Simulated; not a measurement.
System: C2H5S, charge 0, doublet. C2H5S (SMILES CC[S], doublet).
B3LYP-D3(BJ)/def2-TZVP minimum from the program:
```xyz
8

C      1.5240     0.6464    -0.0053
C      0.0064     0.7586     0.0050
S     -0.8874    -0.8074     0.0002
H     -0.3508     1.3108     0.8809
H     -0.3618     1.3224    -0.8587
H      1.9817     1.6392    -0.0016
H      1.8790     0.1022     0.8702
H      1.8678     0.1140    -0.8925
```
Charge 0, spin multiplicity 2.

Atomisation energy term by term, kcal/mol (programs: the program). UHF or UKS for unpaired electrons; spin-orbit terms are left out. Correlated methods leave the cores frozen. Rows without X2C or -DK are non-relativistic. CBS(X,Y): correlation extrapolated as X^-3, Hartree-Fock from the larger set. A bracket is a step between two methods taken in the basis named. 'core' is core correlation in cc-pwCVTZ (1s frozen past Ne), 'X2C' scalar relativity in cc-pVTZ-DK, both at CCSD(T). Where a partner has so few electrons that a lower coupled-cluster level is exact, that level stands in.

```json
[
 {"term": "Hartree-Fock", "basis": "cc-pV(Q+d)Z", "kcal/mol": "509.55"},
 {"term": "CCSD correlation", "basis": "CBS(cc-pV(T+d)Z,cc-pV(Q+d)Z)", "kcal/mol": "158.05"},
 {"term": "(T)", "basis": "CBS(cc-pV(T+d)Z,cc-pV(Q+d)Z)", "kcal/mol": "9.18"},
 {"term": "CCSDT(Q) - CCSD(T)", "basis": "cc-pV(D+d)Z", "kcal/mol": "0.39"},
 {"term": "core correlation", "basis": "cc-pwCVTZ", "kcal/mol": "2.50"},
 {"term": "scalar relativity", "basis": "X2C, cc-pVTZ-DK", "kcal/mol": "-0.56"},
 {"term": "minus zero-point energy", "basis": "B3LYP-D3(BJ)/def2-TZVP, harmonic", "kcal/mol": "-40.43"},
 {"term": "sum: D0", "basis": "", "kcal/mol": "638.7"}
]
```
